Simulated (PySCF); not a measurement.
PySCF input (M06-L/def2-TZVPD):

```python
from pyscf import gto, scf, dft

mol = gto.M(
    atom='''
    F    -0.00000000   -0.00000000   -1.00770435
    Cl    0.00000000    0.00000000    0.53349054
    ''',
    basis='def2-tzvpd',
    charge=1,
    spin=1,
    symmetry='C2v',
    verbose=4,
)

mf = dft.UKS(mol, xc='m06l').density_fit(auxbasis='def2-universal-jkfit')
mf.grids.level = 4
mf.conv_tol = 1e-9
mf.max_cycle = 100
mf.max_memory = 1500
mf.kernel()
if not mf.converged:
    mf = mf.newton()
    mf.kernel(mf.make_rdm1())
mf.analyze()
```

End of the output:

```
Extra cycle  E= -559.534842061937  delta_E= -7.84e-12  |g|= 1.71e-06  |ddm|= 4.14e-06
converged SCF energy = -559.534842061937  <S^2> = 0.75339241  2S+1 = 2.0033895
**** SCF Summaries ****
Total Energy =                        -559.534842061936843
Nuclear Repulsion Energy =              52.533338772463743
One-electron Energy =                 -868.642625356080998
Two-electron Energy =                  256.574444521680448
Two-electron Coulomb Energy =          294.885123663503293
DFT Exchange-Correlation Energy =      -38.310679141822874
HOMO-LUMO gap [eV] =                     0.535058094600789
Wave-function symmetry = B2
alpha occupancy for each irrep:     A1   A2   B1   B2
                                     7    0    3    3
beta  occupancy for each irrep:     A1   A2   B1   B2
                                     7    0    3    2
**** MO energy ****
alpha MO #1 (A1 #1), energy= -101.689745415741 occ= 1
alpha MO #2 (A1 #2), energy= -24.9528452419769 occ= 1
alpha MO #3 (A1 #3), energy= -9.90437052792348 occ= 1
alpha MO #4 (A1 #4), energy= -7.61835207610132 occ= 1
alpha MO #5 (B2 #1), energy= -7.616362043601 occ= 1
alpha MO #6 (B1 #1), energy= -7.59514057084788 occ= 1
alpha MO #7 (A1 #5), energy= -1.62570304895625 occ= 1
alpha MO #8 (A1 #6), energy= -1.18402881135273 occ= 1
alpha MO #9 (A1 #7), energy= -0.888776851321843 occ= 1
alpha MO #10 (B2 #2), energy= -0.846714736902832 occ= 1
alpha MO #11 (B1 #2), energy= -0.818013179046432 occ= 1
alpha MO #12 (B2 #3), energy= -0.688286962231969 occ= 1
alpha MO #13 (B1 #3), energy= -0.648915240994457 occ= 1
alpha MO #14 (A1 #8), energy= -0.475850876142218 occ= 0
alpha MO #15 (A1 #9), energy= -0.160672175781621 occ= 0
alpha MO #16 (B2 #4), energy= -0.128644498956367 occ= 0
alpha MO #17 (A1 #10), energy= -0.119408817261637 occ= 0
alpha MO #18 (B1 #4), energy= -0.117365557699978 occ= 0
alpha MO #19 (A2 #1), energy= -0.110836015007894 occ= 0
alpha MO #20 (A1 #11), energy= -0.110715590395938 occ= 0
alpha MO #21 (B2 #5), energy= -0.0861729051954629 occ= 0
alpha MO #22 (B1 #5), energy= -0.0694876193566021 occ= 0
alpha MO #23 (A1 #12), energy= -0.0678545255539897 occ= 0
alpha MO #24 (B2 #6), energy= -0.0188266865897209 occ= 0
alpha MO #25 (B1 #6), energy= -0.00647633036497375 occ= 0
alpha MO #26 (A1 #13), energy= 0.0679263716703488 occ= 0
alpha MO #27 (A1 #14), energy= 0.0886148805622603 occ= 0
alpha MO #28 (A1 #15), energy= 0.202732168440275 occ= 0
alpha MO #29 (A2 #2), energy= 0.206074655593874 occ= 0
alpha MO #30 (B2 #7), energy= 0.207192153235567 occ= 0
alpha MO #31 (B1 #7), energy= 0.219083069575177 occ= 0
alpha MO #32 (B2 #8), energy= 0.223538007860292 occ= 0
alpha MO #33 (B1 #8), energy= 0.242071223514571 occ= 0
alpha MO #34 (A1 #16), energy= 0.242531172680092 occ= 0
alpha MO #35 (A1 #17), energy= 0.295286987326255 occ= 0
alpha MO #36 (A2 #3), energy= 0.295504544317674 occ= 0
alpha MO #37 (A1 #18), energy= 0.304214329983623 occ= 0
alpha MO #38 (B2 #9), energy= 0.424597877702192 occ= 0
alpha MO #39 (B1 #9), energy= 0.430097316978479 occ= 0
alpha MO #40 (A1 #19), energy= 0.450334668500275 occ= 0
alpha MO #41 (B2 #10), energy= 0.620567923830428 occ= 0
alpha MO #42 (B1 #10), energy= 0.633773029468928 occ= 0
alpha MO #43 (A1 #20), energy= 0.647259435388804 occ= 0
alpha MO #44 (A1 #21), energy= 0.712619106979773 occ= 0
alpha MO #45 (A1 #22), energy= 0.948725009855032 occ= 0
alpha MO #46 (A1 #23), energy= 1.47089465744734 occ= 0
alpha MO #47 (A2 #4), energy= 1.47793606062134 occ= 0
alpha MO #48 (B2 #11), energy= 1.48935757133284 occ= 0
alpha MO #49 (A1 #24), energy= 1.50434654483715 occ= 0
alpha MO #50 (B1 #11), energy= 1.52040586399155 occ= 0
alpha MO #51 (B2 #12), energy= 1.62594119792867 occ= 0
alpha MO #52 (B1 #12), energy= 1.65050298465978 occ= 0
alpha MO #53 (B2 #13), energy= 1.65977069811542 occ= 0
alpha MO #54 (A1 #25), energy= 1.66016436486461 occ= 0
alpha MO #55 (A2 #5), energy= 1.6603779294026 occ= 0
alpha MO #56 (B1 #13), energy= 1.66140487320127 occ= 0
alpha MO #57 (B2 #14), energy= 1.88712293076005 occ= 0
alpha MO #58 (A1 #26), energy= 1.91801918052406 occ= 0
alpha MO #59 (A2 #6), energy= 1.91856063811212 occ= 0
alpha MO #60 (B1 #14), energy= 1.94087694259177 occ= 0
alpha MO #61 (A1 #27), energy= 2.03334937110416 occ= 0
alpha MO #62 (A1 #28), energy= 2.23295872152569 occ= 0
alpha MO #63 (B2 #15), energy= 2.40622995899021 occ= 0
alpha MO #64 (B1 #15), energy= 2.43361253768855 occ= 0
alpha MO #65 (A1 #29), energy= 2.95032089965711 occ= 0
alpha MO #66 (B2 #16), energy= 3.08153283651667 occ= 0
alpha MO #67 (B1 #16), energy= 3.10568152251783 occ= 0
alpha MO #68 (A1 #30), energy= 3.6449780124769 occ= 0
alpha MO #69 (A1 #31), energy= 4.22749498252425 occ= 0
alpha MO #70 (B2 #17), energy= 6.59371653225544 occ= 0
alpha MO #71 (B1 #17), energy= 6.5937302349711 occ= 0
alpha MO #72 (A1 #32), energy= 6.59854543119193 occ= 0
alpha MO #73 (A2 #7), energy= 6.59910408775668 occ= 0
alpha MO #74 (B2 #18), energy= 6.78598815174218 occ= 0
alpha MO #75 (B1 #18), energy= 6.80577545401395 occ= 0
alpha MO #76 (A1 #33), energy= 6.8358413695433 occ= 0
alpha MO #77 (A1 #34), energy= 8.14230598456 occ= 0
alpha MO #78 (A2 #8), energy= 8.14254097434493 occ= 0
alpha MO #79 (B2 #19), energy= 8.3044869516031 occ= 0
alpha MO #80 (B1 #19), energy= 8.32740573736783 occ= 0
alpha MO #81 (A1 #35), energy= 8.79004296792752 occ= 0
alpha MO #82 (B2 #20), energy= 10.3540608444898 occ= 0
alpha MO #83 (B1 #20), energy= 10.385379056849 occ= 0
alpha MO #84 (A1 #36), energy= 10.8552676921494 occ= 0
alpha MO #85 (A1 #37), energy= 24.6330349405029 occ= 0
alpha MO #86 (A1 #38), energy= 56.857389602776 occ= 0
beta  MO #1 (A1 #1), energy= -101.68257701836 occ= 1
beta  MO #2 (A1 #2), energy= -24.9437913283954 occ= 1
beta  MO #3 (A1 #3), energy= -9.9008570118296 occ= 1
beta  MO #4 (A1 #4), energy= -7.61396401953976 occ= 1
beta  MO #5 (B2 #1), energy= -7.60131799057008 occ= 1
beta  MO #6 (B1 #1), energy= -7.59092962932631 occ= 1
beta  MO #7 (A1 #5), energy= -1.60734330405508 occ= 1
beta  MO #8 (A1 #6), energy= -1.14298601151079 occ= 1
beta  MO #9 (A1 #7), energy= -0.872287480089781 occ= 1
beta  MO #10 (B1 #2), energy= -0.805429483337894 occ= 1
beta  MO #11 (B2 #2), energy= -0.797107381217177 occ= 1
beta  MO #12 (B1 #3), energy= -0.629774135933834 occ= 1
beta  MO #13 (B2 #3), energy= -0.610111113469358 occ= 0
beta  MO #14 (A1 #8), energy= -0.453004717984825 occ= 0
beta  MO #15 (A1 #9), energy= -0.15681752736107 occ= 0
beta  MO #16 (B1 #4), energy= -0.114530644771456 occ= 0
[...]
```
